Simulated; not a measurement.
Input file:

```yaml
crystal:
  periodic: [false, false, false]
  atoms:
    - {symbol: Al, position_ang: [0.087233, 0.006288, 1.342018]}
    - {symbol: P, position_ang: [-0.077641, 1.062100, -0.628154]}
    - {symbol: P, position_ang: [-0.001020, -1.065200, -0.636334]}
    - {symbol: H, position_ang: [0.082088, -0.073032, 2.932976]}
basis:
  gaussian: {orbitals: cc-pVDZ, point_charges: [{charge: -1.00, position_ang: [2.611, 0.634, -0.209]}]}
magnetization: {spin_polarized: true, initial_magnetization: 4}
correlation: {method: ccsd, electrons: outside_noble_gas}
```

```sh
$ dft run in.yaml --threads 1 --pin off --events-out ev --progress --plain --max-ram 2393MiB
```

How does this run end?

Converged. The settings were drawn as a stress test.
```
608 factors; integrals over basis functions are off by at most 1.3e-3 eV
mean field evaluation 1: about -25137.8701 eV, gradient 1.0e1 eV
mean field evaluation 2: about -25137.8805 eV, gradient 1.0e1 eV
mean field evaluation 4: about -25139.3033 eV, gradient 2.2e0 eV
mean field evaluation 8: about -25139.8847 eV, gradient 5.3e-1 eV
mean field evaluation 16: about -25139.9176 eV, gradient 2.0e-6 eV
mean field evaluation 32: about -25139.7333 eV, gradient 1.6e0 eV
mean field evaluation 64: about -25138.4546 eV, gradient 5.2e-1 eV
mean field -25139.91757595 eV, -923.8749304679 hartree, gradient 2.0e-6 eV, S^2 6.043223; 5 other end points of the search recorded, 0 dependent functions left out
determinant -25139.91757595 eV, -923.8749304679 hartree, with singles and doubles -25147.17901917 eV, -924.1417835843 hartree
determinant -25138.82201730 eV, -923.8346694302 hartree, with singles and doubles -25146.18338839 eV, -924.1051948281 hartree
determinant -25138.46875628 eV, -923.8216873272 hartree, with singles and doubles -25145.80635307 eV, -924.0913390355 hartree
15 core orbitals not correlated: weight in the atoms' cores, before any rotation towards them, 1.000 or more for the frozen orbitals, at most 0.000 for the correlated occupied ones
reference -25139.91757595 eV, -923.8749304679 hartree; 9, 5 occupied and 35, 39 virtual orbitals, 608 factors
second order -6.14675063 eV of doubles, -0.00000000 eV of singles
cycle   1  -7.26163075 eV  change   -1.9e-4 eV  update   1.2e-3
cycle   2  -7.26177584 eV  change   -1.5e-4 eV  update   1.0e-3
cycle   3  -7.26179193 eV  change   -1.6e-5 eV  update   6.4e-4
cycle   4  -7.26178831 eV  change    3.6e-6 eV  update   4.3e-4
cycle   5  -7.26213359 eV  change   -3.5e-4 eV  update   2.3e-4
cycle   6  -7.26214616 eV  change   -1.3e-5 eV  update   1.3e-4
cycle   7  -7.26193061 eV  change    2.2e-4 eV  update   7.4e-5
cycle   8  -7.26190957 eV  change    2.1e-5 eV  update   4.1e-5
cycle   9  -7.26195790 eV  change   -4.8e-5 eV  update   2.4e-5
cycle  10  -7.26197048 eV  change   -1.3e-5 eV  update   8.8e-6
Total energy: -25147.17954642 eV, -924.1418029606 hartree
```

The CCSD/cc-pVDZ run behind this (4 atoms in its input) needed 23 s of wall time on one thread of Intel Xeon at 2.5 GHz. The host was shared, so the time is rough. The program was a development build.
